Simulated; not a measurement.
in.yaml

```yaml
crystal:
  periodic: [false, false, false]
  atoms:
    - {symbol: C, position_ang: [0.023026, 0.012154, 0.002804]}
    - {symbol: H, position_ang: [0.222801, 0.770520, 0.762377]}
    - {symbol: H, position_ang: [-0.439427, -0.756941, 0.754425]}
    - {symbol: H, position_ang: [-0.344342, 0.679060, -0.728481]}
    - {symbol: H, position_ang: [0.286592, -0.837471, -0.821728]}
basis:
  gaussian: {orbitals: 6-31G}
total_charge: 1
magnetization: {spin_polarized: false, initial_magnetization: 1}
correlation: {active_space: {window: {electrons: 3, orbitals: 3}, states: [{multiplicity: 2, weights: [1, 1]}], root: 5}}
```

```sh
$ dft run in.yaml --threads 1 --pin off --events-out ev --progress --plain --max-ram 2393MiB
```

(1) One thing in this input was set wrong on purpose, beside settings that are merely unusual. What is the gravest fault, and what does the program do?

Answers

(1) Root beyond the states. How the run ends: refused.
```
Error: the active space averages no state 5, counted from zero
```

Timing: the calculation behind this (5 atoms in its input) lasted 0.03 s of wall time on one thread of Arm Neoverse V1. The host was shared, so the time is rough. The program was a development build.
